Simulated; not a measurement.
One change: `C/C=C(\F)CF` becomes `C/C=C(\F)SC`.

PBE0-D4/def2-TZVP geometries, multiplicity 1. Each molecule was computed in one conformer, which needn't be the lowest.

```json
{"property": "size of the dipole moment (PBE/def2-TZVPP) / D", "`C/C=C(\\F)CF`": "0.34"}
{"property": "HOMO energy (PBE0/def2-TZVPP) / eV", "`C/C=C(\\F)CF`": "-7.18"}
{"property": "LUMO energy (PBE0/def2-TZVPP) / eV", "`C/C=C(\\F)CF`": "0.60"}
{"property": "size of the dipole moment (ωB97M-V/def2-TZVPP) / D", "`C/C=C(\\F)CF`": "0.33"}
{"property": "HOMO–LUMO gap (PBE0/def2-TZVPP) / eV", "`C/C=C(\\F)CF`": "7.79"}
{"property": "LUMO energy (B3LYP/def2-TZVPP) / eV", "`C/C=C(\\F)CF`": "0.33"}
```

Problem. Give the same properties after the change, and the shifts. (An estimate is asked.)

Solution. The program gave:
```csv
property,`C/C=C(\F)SC`,shift
size of the dipole moment (PBE/def2-TZVPP) / D,1.18,0.84
HOMO energy (PBE0/def2-TZVPP) / eV,-6.50,0.68
LUMO energy (PBE0/def2-TZVPP) / eV,0.01,-0.59
size of the dipole moment (ωB97M-V/def2-TZVPP) / D,1.23,0.90
HOMO–LUMO gap (PBE0/def2-TZVPP) / eV,6.51,-1.28
LUMO energy (B3LYP/def2-TZVPP) / eV,-0.22,-0.55
```

With PBE0 the HOMO rises by 0.68 eV and the LUMO falls by 0.59 eV, so the gap narrows by about 1.27 eV. PBE moves the HOMO by 0.61 eV and ωB97M-V by 0.76 eV. Dipoles are sizes alone; their direction can turn.

B3LYP here is the variant with VWN-RPA as its local correlation; programs differ in this.

Positive LUMOs are unbound, so they and the gaps depend on the basis.

Wall-clock times of runs on species here (12 to 13 atoms): PBE0-D4/def2-TZVPP single point (2 runs), 1.9 to 4.9 s each on 2 to 4 threads, plus one NVIDIA H100 GPU for one of the runs; PBE0-D4/def2-TZVP vibrational analysis, 4.8 min on 4 threads. The processor was AMD EPYC 7R13 (where recorded). Some hosts and some GPUs were shared, so the times are rough. The program was a development build.
